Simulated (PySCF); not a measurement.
Compound: C₅H₆O.
Cartesian coordinates in Å at the GFN2-xTB level; atoms count from 1:
```xyz
12
C5H6O angstrom
C      2.8174    0.1080    0.2454
C      1.6903    0.2622   -0.1249
C      0.3164    0.4276   -0.5491
C     -0.6397   -0.3616    0.3491
C     -2.0712   -0.2073   -0.0701
O     -2.4623    0.4474   -0.9938
H      3.8105   -0.0162    0.5590
H      0.0515    1.4880   -0.5205
H      0.2109    0.0858   -1.5824
H     -0.5521   -0.0337    1.3891
H     -0.3932   -1.4273    0.3329
H     -2.7773   -0.7734    0.5717
```

Closed-shell single points with PySCF (density fitting; grid level 2 and gas phase unless stated) on one GFN2-xTB geometry.

Question: Rank these settings by the HOMO–LUMO gap, lowest first.
A. PBE0/def2-SVPD
B. HSE06/pcSseg-1, fitting basis def2-universal-jkfit, energy threshold 1e-11 Eh
C. wB97X/pcSseg-1, energy threshold 1e-07 Eh

Answer: B (5.96 eV), A (6.64 eV), C (11.59 eV).

Question: Rank these settings by the LUMO energy, lowest first.
A. PBE0/def2-SVPD
B. wB97X/pcSseg-1, energy threshold 1e-07 Eh
C. PBE0/pcSseg-1
D. HSE06/pcSseg-1, fitting basis def2-universal-jkfit, energy threshold 1e-11 Eh

Answer: D (-1.17 eV), A (-0.94 eV), C (-0.77 eV), B (1.64 eV).

All figures of these runs:

```tsv
settings	basis functions	SCF cycles	E (Eh)	HOMO (eV)	LUMO (eV)	dipole (D)
PBE0/def2-SVPD	171	14	-268.7807	-7.58	-0.94	2.29
HSE06/pcSseg-1, fitting basis def2-universal-jkfit, energy threshold 1e-11 Eh	132	12	-268.9597	-7.13	-1.17	2.27
wB97X/pcSseg-1, energy threshold 1e-07 Eh	132	9	-269.1845	-9.95	1.64	2.35
PBE0/pcSseg-1	132	15	-268.9351	-7.52	-0.77	2.27
```

Cycle counts include a coarse-grid stage where the run had one.

One conformer stands for the species.

Wall times with 12 atoms in the input: wB97X/pcSseg-1 NMR shielding, 11 s; PBE0/pcSseg-1 NMR shielding, 14 s; HSE06/pcSseg-1 NMR shielding, 16 s; TDDFT PBE0/def2-SVPD, 17 s. They ran on one thread of AMD EPYC 7B13. This isn't a like-for-like benchmark. The hosts were shared with other jobs.
